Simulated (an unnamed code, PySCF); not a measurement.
This PySCF input computes a r2SCAN/def2-TZVPD energy:

```python
from pyscf import gto, scf, dft

mol = gto.M(
    atom='''
    N     0.01342490   -0.00536040   -0.32055228
    O     1.05220958    0.29165239    0.17971679
    O    -1.06395637   -0.28696204    0.10076646
    ''',
    basis='def2-tzvpd',
    charge=0,
    spin=1,
    verbose=4,
)

mf = dft.UKS(mol, xc='r2scan').density_fit(auxbasis='def2-universal-jkfit')
mf.grids.level = 4
mf.conv_tol = 1e-9
mf.max_cycle = 100
mf.max_memory = 1500
mf.kernel()
if not mf.converged:
    mf = mf.newton()
    mf.kernel(mf.make_rdm1())
for _ in range(2):
    mo, _, stable, _ = mf.stability(return_status=True)
    if stable:
        break
    mf.kernel(mf.make_rdm1(mo, mf.mo_occ))
mf.analyze()
```

Question: Write an input for the same energy in the unnamed code and say what it gives.

Answer: 
Unnamed-code input:
```yaml
crystal:
  periodic: [false, false, false]
  atoms:
    - {symbol: N, position_ang: [0.01342490, -0.00536040, -0.32055228]}
    - {symbol: O, position_ang: [1.05220958, 0.29165239, 0.17971679]}
    - {symbol: O, position_ang: [-1.06395637, -0.28696204, 0.10076646]}
basis:
  gaussian:
    orbitals: def2-TZVPD
hamiltonian:
  xc: {name: r2SCAN}
magnetization: {spin_polarized: true, initial_magnetization: 1}
output: {forces: true}
```
It gives -205.07954 Eh, and PySCF -205.07959 Eh, a difference of 0.05 mEh, from the treatment of integrals and grids.

It need not be the lowest isomer of its formula.
